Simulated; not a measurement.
Born–Oppenheimer molecular dynamics of C3H7NS (12 atoms, charge 0, multiplicity 1). It goes on from the last frame of an earlier run, with new velocities.

These are results of UKS B3LYP-D4/STO-3G, not measurements.

- ensemble: NVT, Langevin thermostat
- time step: 0.25 fs
- steps asked: 264
- set temperature: 400 K
- friction: 0.005 /fs
- seed: 222428

First frame:

```xyz
12
Properties=species:S:1:pos:R:3
C -0.967 0.460 0.772
C 0.303 0.158 -0.129
N 1.327 0.582 0.825
C 0.260 -1.127 -1.035
S 0.140 0.561 -1.874
H -0.720 1.390 1.492
H -1.818 0.745 0.062
H -1.306 -0.349 1.291
H 2.047 1.248 0.497
H 0.744 1.180 1.446
H -0.918 -1.631 -0.956
H 1.142 -1.638 -1.260
```

(1) What does the run give?

(2) What happens to the structure?

(3) How do temperature and energy run in time?

Answers

(1) All steps were run.

| Property | Result |
| --- | --- |
| steps done | 264 |
| time covered | 66 fs |
| mean temperature over the second half | 884 K |
| spread of the potential energy over the second half | 19.0 meV per atom |
| mean potential energy of the second half above the start | -89.2 meV per atom |

The mean temperature of the second half is 121 % above the set value. A run of 0.066 ps of so small a system gives no equilibrium averages. Limits of this set-up: minimal basis.

(2) The same pairs are bonded in the first frame and the last. Pairs count as bonded within 1.25 times the sum of covalent radii (0.12 Å more for H–H). The details hang on the random start.

(3) 
```tsv
time (fs)	T (K)	potential energy less start (eV)
0.0	367	0.000
5.5	768	-0.598
11.0	803	-0.721
16.5	1201	-1.405
22.0	1047	-1.172
27.5	952	-1.140
33.0	922	-1.029
38.5	749	-0.806
44.0	777	-0.920
49.5	557	-0.628
55.0	986	-1.267
60.5	1056	-1.301
66.0	1136	-1.384
```

Time of the run: 11 min on 1 CPU thread of a shared host.
